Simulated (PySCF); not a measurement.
Gas-phase reaction: 2 CH2Cl2 + 2 C4H6 (cyclic) ⇌ C2Cl4 + 2 C4H8 (isobutene)

Method: PySCF energies (xtb for GFN2) plus ideal-gas RRHO corrections (1 bar). 'Table' is the NASA 1993 thermochemical table (part measured, part estimated). † marks an energy on the PBE0/def2-TZVP geometry and frequencies; other levels use their own. MP2 freezes the core. 6-31G* has spherical d functions here. All species are closed-shell singlets. B3LYP is the form with VWN-RPA correlation. MP2 isn't extrapolated to the basis-set limit. The table's entry may be an old estimate for C4H6 (cyclic), C2Cl4 (not checked at source).

```tsv
level	ΔH°(298 K), kJ
table	-168.9
B3LYP/def2-TZVP†	-182.5
GFN2-xTB	?
HF/6-31G*	?
M06-2X/def2-TZVP†	-185.0
MP2/def2-TZVPP†	-193.6
PBE/def2-SVP	?
PBE/def2-TZVP†	-180.4
PBE0/def2-QZVP†	?
PBE0/def2-SVP†	-174.3
LDA/def2-TZVP†	-214.0
```

Complete the blanks.


- GFN2-xTB, ΔH°(298 K), kJ: -184.9
- HF/6-31G*, ΔH°(298 K), kJ: -146.2
- PBE/def2-SVP, ΔH°(298 K), kJ: -184.4
- PBE0/def2-QZVP†, ΔH°(298 K), kJ: -168.1
